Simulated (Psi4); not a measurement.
**C2H3O (acetyl radical): levels of theory compared**

We compute a comparison of 4 runs (UHF/6-31G, UPW91/STO-3G, UB3LYP/6-31G*, UCAM-B3LYP/6-31G**) of C2H3O (acetyl radical). 

Program for the calculation: Psi4 1.11.

**1. The molecule**

The species is C2H3O (6 atoms), meant as a doublet with charge 0. As SMILES, `C[C]=O`. Geometry: relaxed at PBE0-D4/def2-TZVP.

Bond lengths: C1–C2 1.497 Å, C2–O3 1.175 Å, C1–H4 1.091 Å, C1–H5 1.094 Å, C1–H6 1.092 Å. Angles: C1–C2–O3 129.3°, C2–C1–H4 108.7°, C2–C1–H5 111.4°, C2–C1–H6 108.4°, H4–C1–H5 110.6°, H4–C1–H6 107.1°, H5–C1–H6 110.5°.

**2. The energy at UHF/6-31G (run 1)**

File job.json:

```json
{
 "schema_name": "qcschema_input",
 "schema_version": 1,
 "molecule": {
  "schema_name": "qcschema_molecule",
  "schema_version": 2,
  "symbols": ["C", "C", "O", "H", "H", "H"],
  "geometry": [-0.28459275, 0.68200216, -0.46525057, -0.1800909, -1.77218516, 0.93900491, 1.53407967, -2.72082767, 1.98591318, -1.75687838, 1.85911256, 0.37208707, 1.53842604, 1.65483317, -0.42027509, -0.8507547, 0.29687597, -2.41147951],
  "molecular_charge": 0,
  "molecular_multiplicity": 2,
  "fix_symmetry": "c1",
  "fix_com": true,
  "fix_orientation": true
 },
 "driver": "energy",
 "model": {
  "method": "scf",
  "basis": "6-31G"
 },
 "keywords": {
  "reference": "uhf",
  "puream": true,
  "e_convergence": 1e-09,
  "d_convergence": 1e-08,
  "scf_type": "pk",
  "maxiter": 200,
  "scf_properties": ["MULLIKEN_CHARGES", "QUADRUPOLE", "MAYER_INDICES"]
 }
}
```

Launch:

```bash
$ psi4 --qcschema job.json -n 1 --memory 1600MB
```

stdout:

```text
[...]
  Running in c1 symmetry.
[...]
  Nuclear repulsion =   63.255822754360722
[...]
  Multiplicity = 2
[...]
  Nalpha       = 12
  Nbeta        = 11
[...]
    Number of basis functions: 33
[...]
   @UHF iter   1:  -152.13914531064927   -7.17627e-01   1.18263e-02 DIIS/ADIIS
[...]
   @UHF iter  18:  -152.22207403759606   -2.55795e-13   5.61545e-09 DIIS
[...]
   @S^2 Observed:                7.686562311E-01
[...]
  @UHF Final Energy:  -152.22207403759606
   => Energetics <=
    Nuclear Repulsion Energy =             63.2558227543607217
    One-Electron Energy =                -331.7579398221286056
    Two-Electron Energy =                 116.2800430301718109
    Total Energy =                       -152.2220740375960588
  UHF NO Occupations:
  HONO-2 :   10  A 1.9977702
  HONO-1 :   11  A 1.9936148
[...]
 Multipole Moments:
 ------------------------------------------------------------------------------------
     Multipole            Electronic (a.u.)      Nuclear  (a.u.)        Total (a.u.)
 ------------------------------------------------------------------------------------
 L = 1.  Multiply by 2.5417464519 to convert [e a0] to [Debye]
 Dipole X            :         -8.9844614            8.4153284           -0.5691330
 Dipole Y            :         25.4144876          -24.4968977            0.9175899
 Dipole Z            :        -16.9570397           16.2701640           -0.6868757
 Magnitude           :                                                    1.2797194
 L = 2.  Multiply by 1.3450342976 to convert [e a0^2] to [Debye ang]
 Quadrupole XX       :        -40.1922605           25.6849179          -14.5073426
 Quadrupole XY       :         35.0795153          -33.6143269            1.4651884
[...]
  Mulliken Charges: (a.u.)
   Center  Symbol    Alpha    Beta     Spin     Total
       1     C     3.31265  3.26961  0.04304 -0.58225
       2     C     3.21442  2.36689  0.84753  0.41870
       3     O     4.26515  4.19139  0.07376 -0.45654
       4     H     0.39421  0.39968 -0.00547  0.20611
       5     H     0.41950  0.37307  0.04643  0.20743
       6     H     0.39409  0.39937 -0.00528  0.20654
   Total alpha = 12.00000, Total beta = 11.00000, Total charge = -0.00000
  Mayer Bond Indices:
[...]
```

The result, in JSON:

```text
{
 "driver": "energy",
 "model": {
  "method": "scf",
  "basis": "6-31G"
 },
 "success": true,
 "return_result": -152.22207403759606,
 "properties": {
  "calcinfo_nbasis": 33,
  "calcinfo_nmo": 33,
  "calcinfo_nalpha": 12,
  "calcinfo_nbeta": 11,
  "calcinfo_natom": 6,
  "nuclear_repulsion_energy": 63.25582275436072,
  "return_energy": -152.22207403759606,
  "scf_one_electron_energy": -331.7579398221286,
  "scf_two_electron_energy": 116.28004303017181,
  "scf_dipole_moment": [-0.5691329654644832, 0.9175899147583522, -0.6868757351677033],
  "scf_total_energy": -152.22207403759606,
  "scf_iterations": 18
 }
}
```

Run time: 1 s. Hardware: 1 thread of AMD EPYC 9R45 (Zen 5), shared host; peak memory 0.18 GiB.

**3. Energy and gradient at UPW91/STO-3G (run 2)**

File job.json:

```json
{
 "schema_name": "qcschema_input",
 "schema_version": 1,
 "molecule": {
  "schema_name": "qcschema_molecule",
  "schema_version": 2,
  "symbols": ["C", "C", "O", "H", "H", "H"],
  "geometry": [-0.28459275, 0.68200216, -0.46525057, -0.1800909, -1.77218516, 0.93900491, 1.53407967, -2.72082767, 1.98591318, -1.75687838, 1.85911256, 0.37208707, 1.53842604, 1.65483317, -0.42027509, -0.8507547, 0.29687597, -2.41147951],
  "molecular_charge": 0,
  "molecular_multiplicity": 2
 },
 "driver": "gradient",
 "model": {
  "method": "pw91",
  "basis": "STO-3G"
 },
 "keywords": {
  "reference": "uks",
  "scf_type": "direct"
 }
}
```

Launch:

```bash
$ psi4 --qcschema job.json -n 1 --memory 1600MB
```

stdout:

```text
[...]
  Running in c1 symmetry.
[...]
  Nuclear repulsion =   63.255822754360722
[...]
  Multiplicity = 2
[...]
  Nalpha       = 12
  Nbeta        = 11
[...]
    Number of basis functions: 18
[...]
   @DF-UKS iter   1:  -151.09863234004197   -1.07127e+00   6.00910e-03 ADIIS/DIIS
[...]
   @UKS iter  18:  -151.10607469516273   -5.11591e-12   3.53356e-09 DIIS
[...]
   @S^2 Observed:                7.505392662E-01
[...]
  @UKS Final Energy:  -151.10607469516273
   => Energetics <=
    Nuclear Repulsion Energy =             63.2558227543607217
    One-Electron Energy =                -330.7950038226277911
    Two-Electron Energy =                 136.9299039189741052
    DFT Exchange-Correlation Energy =     -20.4967975458697858
    Empirical Dispersion Energy =           0.0000000000000000
    VV10 Nonlocal Energy =                  0.0000000000000000
    Total Energy =                       -151.1060746951627323
[...]
 Multipole Moments:
 ------------------------------------------------------------------------------------
     Multipole            Electronic (a.u.)      Nuclear  (a.u.)        Total (a.u.)
 ------------------------------------------------------------------------------------
 L = 1.  Multiply by 2.5417464519 to convert [e a0] to [Debye]
 Dipole X            :          1.0513602           -1.1462802           -0.0949200
 Dipole Y            :         -3.2263262            3.7120173            0.4856911
 Dipole Z            :          2.1246478           -2.4270709           -0.3024231
 Magnitude           :                                                    0.5799702
[...]
  -Total Gradient:
     Atom            X                  Y                   Z
    ------   -----------------  -----------------  -----------------
       1       -0.002953149828    -0.018353647472     0.009612636812
       2        0.123463116980    -0.026464461145     0.051987521029
       3       -0.120753518596     0.063720229592    -0.072051688698
       4        0.007264386031    -0.009150889938    -0.005074095275
       5       -0.008630164115    -0.010458197768     0.002993193185
       6        0.001556053719     0.000659279419     0.012543653355
[...]
```

The result, in JSON:

```text
{
 "driver": "gradient",
 "model": {
  "method": "pw91",
  "basis": "STO-3G"
 },
 "success": true,
 "return_result": [-0.002953149827513126, -0.018353647471654973, 0.00961263681189077, 0.12346311698020801, -0.02646446114472743, 0.051987521029393996, -0.12075351859608874, 0.06372022959160517, -0.07205168869842124, 0.007264386030890746, -0.009150889938075113, -0.0050740952750803064, -0.008630164115010053, -0.010458197768319244, 0.002993193184577298, 0.0015560537191667417, 0.0006592794191981263, 0.012543653354577383],
 "properties": {
  "calcinfo_nbasis": 18,
  "calcinfo_nmo": 18,
  "calcinfo_nalpha": 12,
  "calcinfo_nbeta": 11,
  "calcinfo_natom": 6,
  "nuclear_repulsion_energy": 63.25582275436072,
  "return_energy": -151.10607469516273,
  "return_gradient": [-0.002953149827513126, -0.018353647471654973, 0.00961263681189077, 0.12346311698020801, -0.02646446114472743, 0.051987521029393996, -0.12075351859608874, 0.06372022959160517, -0.07205168869842124, 0.007264386030890746, -0.009150889938075113, -0.0050740952750803064, -0.008630164115010053, -0.010458197768319244, 0.002993193184577298, 0.0015560537191667417, 0.0006592794191981263, 0.012543653354577383],
  "scf_one_electron_energy": -330.7950038226278,
  "scf_two_electron_energy": 136.9299039189741,
  "scf_xc_energy": -20.496797545869786,
  "scf_dipole_moment": [-0.09492002441036451, 0.4856911204343506, -0.30242310983100573],
  "scf_total_energy": -151.10607469516273,
  "scf_total_gradient": [-0.002953149827513126, -0.018353647471654973, 0.00961263681189077, 0.12346311698020801, -0.02646446114472743, 0.051987521029393996, -0.12075351859608874, 0.06372022959160517, -0.07205168869842124, 0.007264386030890746, -0.009150889938075113, -0.0050740952750803064, -0.008630164115010053, -0.010458197768319244, 0.002993193184577298, 0.0015560537191667417, 0.0006592794191981263, 0.012543653354577383],
  "scf_iterations": 18
 }
}
```

Run time: 3.6 s. Hardware: 1 thread of AMD EPYC 9R45 (Zen 5), shared host; peak memory 0.27 GiB.

Run 3 isn't shown in full; the table further down has it.

**4. A single-point energy at UCAM-B3LYP/6-31G(d,p) (ZORA, density fitting, Cartesian functions, ddCOSMO ethanol) (run 4)**

File input.json:

```json
{
 "schema_name": "qcschema_input",
 "schema_version": 1,
 "molecule": {
  "schema_name": "qcschema_molecule",
  "schema_version": 2,
  "symbols": ["C", "C", "O", "H", "H", "H"],
  "geometry": [-0.28459275, 0.68200216, -0.46525057, -0.1800909, -1.77218516, 0.93900491, 1.53407967, -2.72082767, 1.98591318, -1.75687838, 1.85911256, 0.37208707, 1.53842604, 1.65483317, -0.42027509, -0.8507547, 0.29687597, -2.41147951],
  "molecular_charge": 0,
  "molecular_multiplicity": 2,
  "fix_symmetry": "c1"
 },
 "driver": "energy",
 "model": {
  "method": "cam-b3lyp",
  "basis": "6-31G**"
 },
 "keywords": {
  "reference": "uks",
  "scf_type": "df",
  "s_orthogonalization": "symmetric",
  "guess": "sad",
  "maxiter": 60,
  "relativistic": "zora",
  "ddx": true,
  "ddx_model": "cosmo",
  "ddx_solvent": "ethanol",
  "ddx_radii_set": "bondi"
 }
}
```

Launch:

```bash
$ psi4 --qcschema input.json -n 1 --memory 1600MB
```

stdout:

```text
[...]
  Running in c1 symmetry.
[...]
  Nuclear repulsion =   63.255822754360722
[...]
  Multiplicity = 2
[...]
  Nalpha       = 12
  Nbeta        = 11
[...]
    Number of basis functions: 60
[...]
   @DF-UKS iter   1:  -153.11755065346986   -5.38656e-01   8.83918e-03 DIIS/ADIIS
[...]
   @DF-UKS iter   9:  -153.23803335894067   -2.53212e-08   4.21631e-07 DIIS
[...]
   @S^2 Observed:                7.524827428E-01
[...]
    Orbital Energies [Eh]
    ---------------------
    Alpha Occupied:
       1A    -19.297261     2A    -10.361488     3A    -10.284858
       4A     -1.174907     5A     -0.837868     6A     -0.616628
       7A     -0.539458     8A     -0.527275     9A     -0.521012
      10A     -0.450706    11A     -0.449934    12A     -0.252934
    Alpha Virtual:
      13A      0.042815    14A      0.173502    15A      0.210627
      16A      0.221127    17A      0.300792    18A      0.345539
      19A      0.576272    20A      0.586764    21A      0.607035
      22A      0.653144    23A      0.680816    24A      0.778799
      25A      0.816336    26A      0.887672    27A      0.902840
[...]
  @DF-UKS Final Energy:  -153.23803335894067
   => Energetics <=
    Nuclear Repulsion Energy =             63.2558227543607217
    One-Electron Energy =                -332.6314853397900606
    Two-Electron Energy =                 131.0377053727413568
    DFT Exchange-Correlation Energy =     -14.8948166600790088
    Empirical Dispersion Energy =           0.0000000000000000
    VV10 Nonlocal Energy =                  0.0000000000000000
    DD Solvation Energy =                 -0.0052594861736956
    Total Energy =                       -153.2380333589406689
[...]
 Multipole Moments:
 ------------------------------------------------------------------------------------
     Multipole            Electronic (a.u.)      Nuclear  (a.u.)        Total (a.u.)
 ------------------------------------------------------------------------------------
 L = 1.  Multiply by 2.5417464519 to convert [e a0] to [Debye]
 Dipole X            :          0.7360376           -1.1462802           -0.4102426
 Dipole Y            :         -2.8076227            3.7120173            0.9043946
 Dipole Z            :          1.7944524           -2.4270709           -0.6326185
 Magnitude           :                                                    1.1774697
[...]
```

The result, in JSON:

```text
{
 "driver": "energy",
 "model": {
  "method": "cam-b3lyp",
  "basis": "6-31G**"
 },
 "success": true,
 "return_result": -153.23803335894067,
 "properties": {
  "calcinfo_nbasis": 60,
  "calcinfo_nmo": 60,
  "calcinfo_nalpha": 12,
  "calcinfo_nbeta": 11,
  "calcinfo_natom": 6,
  "nuclear_repulsion_energy": 63.25582275436072,
  "return_energy": -153.23803335894067,
  "scf_one_electron_energy": -332.63148533979006,
  "scf_two_electron_energy": 131.03770537274136,
  "scf_xc_energy": -14.894816660079009,
  "scf_dipole_moment": [-0.410242647476016, 0.9043946368916247, -0.6326184537053232],
  "scf_total_energy": -153.23803335894067,
  "scf_iterations": 9
 }
}
```

Wall time 12 s (1 thread of AMD EPYC 9R45 (Zen 5), shared host); peak memory 0.64 GiB.

**5. The series**

```
run                                                                             level      task  integrals  energy (Eh)  dipole moment (D)  HOMO energy (eV)  LUMO energy (eV)  wall time
  1                                                                         UHF/6-31G    energy         pk  -152.222074               3.25             -9.79              3.45        1 s
  2                                                                      UPW91/STO-3G  gradient     direct  -151.106075               1.47             -0.86              0.90      3.6 s
  3                                               UB3LYP/6-31G* (spherical functions)    energy         pk  -153.176226               2.40             -5.06             -1.26      7.5 s
  4  UCAM-B3LYP/6-31G** (ZORA, density fitting, Cartesian functions, ddCOSMO ethanol)    energy         df  -153.238033               2.99             -6.88              0.24       12 s
```

**6. What came out**

| quantity | value |
| --- | --- |
| run 4: total energy | -153.23803 Eh |
| run 4: dipole moment | 2.99 D |
| run 4: HOMO energy (highest over α and β) | -6.88 eV |
| run 4: LUMO energy (lowest over α and β) | 0.24 eV |
| run 4: solvent term in the energy | -13.8 kJ/mol |
| run 4: ⟨S²⟩ | 0.752 |

**Reading.** The dipole moment (its size) runs from 1.47 D (UPW91/STO-3G) to 3.25 D (UHF/6-31G). The two ends differ in method and basis. Totals of different functionals can't be ranked against each other. In run 2 the basis is minimal, so the values are rough. All runs together took 24 s, the longest 12 s.
